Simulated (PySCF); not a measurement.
C3H5F.
SMILES with atom numbers: `[CH3:1]/[CH:2]=[CH:3]/[F:4]` (hydrogens: H5, H6, H7 on C1; H8 on C2; H9 on C3)

Geometry (GFN2-xTB, normal-mode sample at 300 K, Å), atoms numbered from 1 in this order:
```
atom  x, y, z in Å
C1    -1.1552   -0.0911    0.0766
C2     0.2642    0.5292    0.0777
C3     1.3184   -0.2262   -0.2321
F4     2.5130    0.1572    0.0293
H5    -1.7281    0.2463   -0.8288
H6    -1.7184    0.1702    0.9492
H7    -1.0260   -1.1667   -0.0320
H8     0.4268    1.5636    0.4433
H9     1.1240   -1.2957   -0.5461
```

Method used: TDDFT CAM-B3LYP/def2-SVPD, vertical, gas phase, core orbitals frozen in the response (PySCF). This is a thermally displaced structure (GFN2-xTB, normal-mode sample at 300 K), isolated molecule.

Ground-to-excited transition dipoles (e·a0, same axes as the geometry; the sign carries no meaning), for the states with f of 0.002 or more among the lowest 5:

```csv
state,E (eV),μx,μy,μz
S1,6.905,0.868,-0.380,-0.403
S2,6.964,-0.387,0.266,-0.061
S3,7.314,0.272,-0.129,-0.086
S4,7.642,-0.521,0.384,-0.181
S5,8.597,0.016,0.076,0.076
```

Work out the oscillator strengths.

f = (2/3) ΔE |μ|² with ΔE in hartree (27.2114 eV).

```json
{"state": "S1", "|μ|² (au)": "1.060", "|μ| (D)": "2.62", "f": "0.179"}
{"state": "S2", "|μ|² (au)": "0.224", "|μ| (D)": "1.20", "f": "0.038"}
{"state": "S3", "|μ|² (au)": "0.098", "|μ| (D)": "0.80", "f": "0.018"}
{"state": "S4", "|μ|² (au)": "0.451", "|μ| (D)": "1.71", "f": "0.084"}
{"state": "S5", "|μ|² (au)": "0.012", "|μ| (D)": "0.28", "f": "0.002"}
```

Which bond between heavy atoms lies closest to the direction of the S1 transition dipole?

C2–C3, at 15° from it; next C1–C2 at 51°.

What angle do the transition dipoles of S1 and S4 make?

|cos θ| = |μa·μb| / (|μa| |μb|) = 0.76, so θ ≈ 41° (taken between 0 and 90°, since the signs are arbitrary).

What peak molar absorption coefficient would the strongest computed level give as a lone Gaussian band 0.5 eV wide at half height?

ε(max) = 2.175×10⁸ f / FWHM, with the width in cm⁻¹. S1: 2.175×10⁸ × 0.1793 / 4033 ≈ 9700 L mol⁻¹ cm⁻¹.

Timing: the TDDFT CAM-B3LYP/def2-SVPD run behind this (9 atoms in its input) took 7.1 s (wall time) on one thread (processor not recorded).
